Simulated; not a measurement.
Reactions of C$_{7}$H$_{8}$ (`C1=CC2(C=C1)CC2`).

Calculated with an electronic-structure code (gas phase, PBE0-D4/def2-TZVP geometries, no zero-point term in ΔE). CCSD(T)/CBS adds triple-zeta CCSD(T) − MP2 to the extrapolated MP2 energy (def2 sets, frozen cores). This one scheme is used for every species, atoms too. Open shells (•) are unrestricted, without spin–orbit coupling. Spin–orbit coupling would lower the free atoms: a little for C.

Task: Order these by ΔE at CCSD(T)/CBS, lowest first. (Best estimate.)
A. `C1=CC2(C=C1)CC2` → `CC=C1C=CC=C1`
B. `C1=CC2(C=C1)CC2` → `C1=C[C@H]2C=C[C@@H]1C2`
C. `C1=CC2(C=C1)CC2` → `C1[C@H]2[C@@H]3[C@H]2[C@@H]2[C@H]1[C@H]32`
D. `C1=CC2(C=C1)CC2` → 7 C• + 8 H•
E. `C1=CC2(C=C1)CC2` → `Cc1ccccc1`

Result: E (-1.87 eV), A (-0.48 eV), B (+0.10 eV), C (+1.10 eV), D (+70.13 eV).

Largest T1 diagnostic: 0.011, for `CC=C1C=CC=C1`.

Wall-clock times of runs on species here: PBE0-D4/def2-TZVP vibrational analysis (5 runs), 95 s to 3.8 min each. They ran on one NVIDIA H100 GPU, with 2 threads of AMD EPYC 7R13. Shared hosts and GPUs; development build.
